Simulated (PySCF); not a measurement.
An unknown is described by computed data only.

Formula: C4H7F.

| Quantity | Value |
| --- | --- |
| Couplings | largest of the computed one-bond spin–spin couplings (means over like bonds): 19F–13C -275.9, 13C–1H +169.5 (×2), 13C–1H +167.7 (×2), 13C–1H +133.7 (×3), 13C–13C +55.0, 13C–13C +19.5 (×2), 13C–13C +12.1 Hz [B3LYP/pcJ-1, spin–dipole term left out for some pairs] |
| Triplet | lowest triplet excitation (Tamm–Dancoff): 7.35 eV [TDA PBE0/def2-SVPD] |
| NMR, other nuclei | isotropic shieldings of nuclei other than C and H, by class: 374 (1 F) ppm [GIAO PBE0/pcSseg-1] |
| UV, strongest line | among the 10 lowest singlet transitions: S7 at 8.99 eV (138 nm, f = 0.069) [TDDFT PBE0/def2-SVPD] |
| 1H NMR | chemical shifts (computed TMS as zero) by class: 1.49 (3 H), 0.96 (2 H), 0.36 (2 H) ppm [GIAO PBE0/pcSseg-1] |
| XPS | C1s 290.8 (×2), C1s 291.0, C1s 292.9, F1s 692.2 eV [ΔSCF SCAN, pcX-2 on the ionised atom, pcseg-1 elsewhere, spin-free X2C] |
| Rotational structure | rotational constants A, B, C: 6.726, 5.333, 4.005 GHz [PBE0-D3(BJ)/def2-SVP] |
| 13C NMR | chemical shifts (computed TMS as zero) by class: 72.8 (1 C), 22.7 (1 C), 13.4 (2 C) ppm [GIAO PBE0/pcSseg-1] |
| Dipole | 1.80 D [PBE0/def2-SVPD] |

The electronic properties come from PySCF, for the isolated species, density fitting. Levels stand in brackets. Geometry: PBE0-D3(BJ)/def2-SVP; no solvent, vibrations or thermal averaging. Each NMR value is the plain mean over a class of atoms that symmetry, rotation or inversion makes alike.

Question: What is the compound? Reason from the data.

Answer: Numbering: `[CH3:1][C:2]1([F:3])[CH2:4][CH2:5]1`. Its formula, C4H7F, gives 1 degree of unsaturation: 1 ring and 0 π bonds in the structure found. 4 carbons fall into 3 classes; from least to most shielded: sp3 C–F carbon [C2] (72.8 ppm), methyl carbon [C1] (22.7 ppm), three-membered-ring carbon [C4/C5] (13.4 ppm, 2 C). Hydrogen classes from least to most shielded: 3 H on a methyl carbon, C1 (1.49 ppm, a mean of values up to 1.6 ppm apart in this geometry), 2 H on 2 three-membered-ring carbons, C4/C5 (0.96 ppm), 2 H on 2 three-membered-ring carbons, C4/C5 (0.36 ppm). The other shieldings belong to: 374 ppm, alkyl fluorine [F3]. The couplings run between: -275.9 Hz, alkyl fluorine [F3] and sp3 C–F carbon [C2]; +169.5 Hz, three-membered-ring carbon [C4] and its hydrogen (with 1 like pair); +167.7 Hz, three-membered-ring carbon [C4] and its hydrogen (with 1 like pair); +133.7 Hz, methyl carbon [C1] and its hydrogen (with 2 like pairs); +55.0 Hz, methyl carbon [C1] and sp3 C–F carbon [C2]; +19.5 Hz, sp3 C–F carbon [C2] and three-membered-ring carbon [C4] (with 1 like pair); +12.1 Hz, three-membered-ring carbon [C4] and three-membered-ring carbon [C5]. The core levels belong to: C1s 290.8 eV, three-membered-ring carbon [C4/C5]; C1s 291.0 eV, methyl carbon [C1]; C1s 292.9 eV, sp3 C–F carbon [C2]; F1s 692.2 eV, alkyl fluorine [F3]. The optimised geometry has point group Cs and is an asymmetric top. Structure: `FC1(C)CC1`. Computed isomers that give other values at the same levels: `FCC1CC1` (13C chemical shifts (computed TMS as zero) by class: 89.2 (1 C), 12.8 (1 C), 4.4 (2 C) ppm); `CC(C)=CF` (13C chemical shifts (computed TMS as zero) by class: 151.6 (1 C), 119.9 (1 C), 19.3 (1 C), 15.3 (1 C) ppm); `C=C(C)CF` (13C chemical shifts (computed TMS as zero) by class: 148.4 (1 C), 116.2 (1 C), 85.9 (1 C), 19.5 (1 C) ppm). The assignments are read from this structure; whether some other isomer fits the data as well wasn't checked.

Run times: 8 timed runs behind this (inputs of 12 atoms) took 6.3 to 32 s of wall time each (median 13 s), on one thread of Arm Neoverse V1 (where recorded). Among them: PBE0/pcSseg-1 NMR shielding (4 runs), 6.3 to 15 s each; PBE0-D3(BJ)/def2-SVP geometry optimisation, 10 s; B3LYP/pcJ-1 indirect spin-spin coupling, 15 s; TDDFT PBE0/def2-SVPD, 32 s. Each time covers all that its run computed. Some hosts were shared with other jobs, which can slow a run.
